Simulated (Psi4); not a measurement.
# C4H8 (isobutene): M06-2X/aug-cc-pVDZ (density fitting, sweep point 3)

What is the vertical electron affinity of C4H8 (isobutene) at M06-2X/aug-cc-pVDZ (density fitting, sweep point 3)? 

The results are computed with Psi4 1.11.

9 further runs of the same task are left out: 4 that didn't finish, 5 set aside as unsound or not needed.

### 1 Starting point

The species is C4H8 (12 atoms), meant as a singlet with charge 0. As SMILES, `C=C(C)C`. The shape is that of a PBE0-D4/def2-TZVP optimisation.

Bond lengths: C1–C2 1.329 Å, C2–C3 1.496 Å, C2–C4 1.496 Å, C1–H5 1.085 Å, C1–H6 1.085 Å, C3–H7 1.095 Å, C3–H8 1.091 Å, C3–H9 1.095 Å, C4–H10 1.095 Å, C4–H11 1.091 Å, C4–H12 1.095 Å. Some angles: C1–C2–C3 122.2°, C1–C2–C4 122.2°, C3–C2–C4 115.7°, C2–C1–H5 121.4°, C2–C1–H6 121.4°, C2–C3–H7 110.8°, C2–C3–H8 111.8°, C2–C3–H9 110.8°, C2–C4–H10 110.8°, C2–C4–H11 111.8°.

### 2 The energy at M06-2X/aug-cc-pVDZ (density fitting, sweep point 3)

File calc.inp:

```
memory 1.6 GB

molecule m {
  0 1
  C     -0.574120     1.411480    -0.250890
  C     -0.080110     0.196690    -0.034980
  C      0.052960    -0.375770     1.340390
  C      0.379100    -0.686080    -1.151630
  H     -0.665480     1.815140    -1.253360
  H     -0.904100     2.041770     0.567700
  H     -0.516670    -1.306910     1.430310
  H     -0.299190     0.318290     2.104310
  H      1.096630    -0.627710     1.556930
  H     -0.178340    -1.628870    -1.155760
  H      0.254300    -0.208180    -2.123920
  H      1.435040    -0.949860    -1.029100
  symmetry c1
}

set globals {
  basis                aug-cc-pVDZ
  puream               true
  scf_type             df
  dft_radial_points    35
  dft_spherical_points 110
}

energy('m06-2x')
```

Started as:

```
$ psi4 -i calc.inp -o calc.out -n 1
```

calc.out:

```text
[...]
  Running in c1 symmetry.
[...]
  Nuclear repulsion =  120.176034512544092
[...]
  Multiplicity = 1
[...]
  Nalpha       = 16
  Nbeta        = 16
[...]
    Number of basis functions: 164
[...]
   @DF-RKS iter   1:  -156.76360852130165   -2.60604e-01   5.09132e-03 ADIIS/DIIS
[...]
   @DF-RKS iter   8:  -157.15307269017359   -3.19245e-08   2.63466e-07 DIIS
[...]
    Orbital Energies [Eh]
    ---------------------
    Doubly Occupied:
       1A    -10.554729     2A    -10.539250     3A    -10.539222
       4A    -10.528219     5A     -0.909911     6A     -0.784477
       7A     -0.770221     8A     -0.598712     9A     -0.522217
      10A     -0.512713    11A     -0.500515    12A     -0.448091
      13A     -0.431641    14A     -0.424906    15A     -0.395693
      16A     -0.301616
[...]
  @DF-RKS Final Energy:  -157.15307269017359
   => Energetics <=
    Nuclear Repulsion Energy =            120.1760345125440921
    One-Electron Energy =                -447.3898056696548338
    Two-Electron Energy =                 181.9357339226482395
    DFT Exchange-Correlation Energy =     -11.8750354557110853
    Empirical Dispersion Energy =           0.0000000000000000
    VV10 Nonlocal Energy =                  0.0000000000000000
    Total Energy =                       -157.1530726901735875
[...]
 Multipole Moments:
 ------------------------------------------------------------------------------------
     Multipole            Electronic (a.u.)      Nuclear  (a.u.)        Total (a.u.)
 ------------------------------------------------------------------------------------
 L = 1.  Multiply by 2.5417464519 to convert [e a0] to [Debye]
 Dipole X            :         -0.4503487            0.5349890            0.0846403
 Dipole Y            :          1.1071183           -1.3155160           -0.2083977
 Dipole Z            :         -0.1968153            0.2338354            0.0370202
 Magnitude           :                                                    0.2279564
[...]
```

Wall time 14 s (1 thread of Intel Xeon at 2.70GHz, shared host); peak memory 0.85 GiB.

### 3 The doublet anion

File input.inp:

```
memory 1600 mb

molecule molecule1 {
  -1 2
  C     -0.574120     1.411480    -0.250890
  C     -0.080110     0.196690    -0.034980
  C      0.052960    -0.375770     1.340390
  C      0.379100    -0.686080    -1.151630
  H     -0.665480     1.815140    -1.253360
  H     -0.904100     2.041770     0.567700
  H     -0.516670    -1.306910     1.430310
  H     -0.299190     0.318290     2.104310
  H      1.096630    -0.627710     1.556930
  H     -0.178340    -1.628870    -1.155760
  H      0.254300    -0.208180    -2.123920
  H      1.435040    -0.949860    -1.029100
  units angstrom
  symmetry c1
}

set {
  reference            uks
  puream               true
  scf_type             df
  dft_radial_points    35
  dft_spherical_points 110
  maxiter              100
}

e = energy("m06-2x/aug-cc-pVDZ")
print_variables()
```

Started as:

```
$ psi4 input.inp input.out -n 1
```

input.out:

```text
[...]
  Running in c1 symmetry.
[...]
  Nuclear repulsion =  120.176034512544092
[...]
  Multiplicity = 2
[...]
  Nalpha       = 17
  Nbeta        = 16
[...]
    Number of basis functions: 164
[...]
   @DF-UKS iter   1:  -156.36231804013320    1.40687e-01   6.59172e-03 ADIIS/DIIS
[...]
   @DF-UKS iter  29:  -157.12796643789352   -4.54615e-08   5.99183e-07 DIIS
[...]
   @S^2 Observed:                7.507286975E-01
[...]
    Orbital Energies [Eh]
    ---------------------
    Alpha Occupied:
       1A    -10.437303     2A    -10.418860     3A    -10.418832
       4A    -10.410372     5A     -0.791760     6A     -0.665653
       7A     -0.652498     8A     -0.480980     9A     -0.404114
      10A     -0.394292    11A     -0.380693    12A     -0.328080
      13A     -0.312876    14A     -0.306266    15A     -0.277531
      16A     -0.183328    17A      0.044792
    Alpha Virtual:
      18A      0.091504    19A      0.091810    20A      0.100070
      21A      0.111319    22A      0.112375    23A      0.117861
      24A      0.131032    25A      0.132158    26A      0.132452
[...]
  @DF-UKS Final Energy:  -157.12796643789352
   => Energetics <=
    Nuclear Repulsion Energy =            120.1760345125440921
    One-Electron Energy =                -451.1566705743989587
    Two-Electron Energy =                 185.7651811120638570
    DFT Exchange-Correlation Energy =     -11.9125114881025151
    Empirical Dispersion Energy =           0.0000000000000000
    VV10 Nonlocal Energy =                  0.0000000000000000
    Total Energy =                       -157.1279664378935195
[...]
 Multipole Moments:
 ------------------------------------------------------------------------------------
     Multipole            Electronic (a.u.)      Nuclear  (a.u.)        Total (a.u.)
 ------------------------------------------------------------------------------------
 L = 1.  Multiply by 2.5417464519 to convert [e a0] to [Debye]
 Dipole X            :         -0.6959544            0.5349890           -0.1609654
 Dipole Y            :          1.7108441           -1.3155160            0.3953281
 Dipole Z            :         -0.3047053            0.2338354           -0.0708698
 Magnitude           :                                                    0.4326855
[...]
```

Run time: 49 s. Hardware: 1 thread of Intel Xeon at 2.70GHz, shared host; peak memory 0.86 GiB.

### 4 Results

At M06-2X/aug-cc-pVDZ (density fitting, sweep point 3):

| quantity | value |
| --- | --- |
| singlet C4H8: total energy | -157.15307 Eh |
| singlet C4H8: dipole moment | 0.58 D |
| singlet C4H8: HOMO energy | -8.21 eV |
| singlet C4H8: LUMO energy | -0.07 eV |
| singlet C4H8: HOMO–LUMO gap | 8.14 eV |
| doublet anion: total energy | -157.12797 Eh |
| doublet anion: HOMO energy (highest over α and β) | 1.22 eV |
| doublet anion: LUMO energy (lowest over α and β) | 2.49 eV |
| doublet anion: ⟨S²⟩ | 0.751 |
| vertical electron affinity (to the doublet anion) | -0.683 eV |

**Reading.** The anion lies 0.68 eV (65.9 kJ/mol) above the neutral: the electron isn't bound at this level, and such a value depends on the basis. The HOMO (doublet anion) lies at positive energy, 1.22 eV; only total energies tell whether the electron is bound.
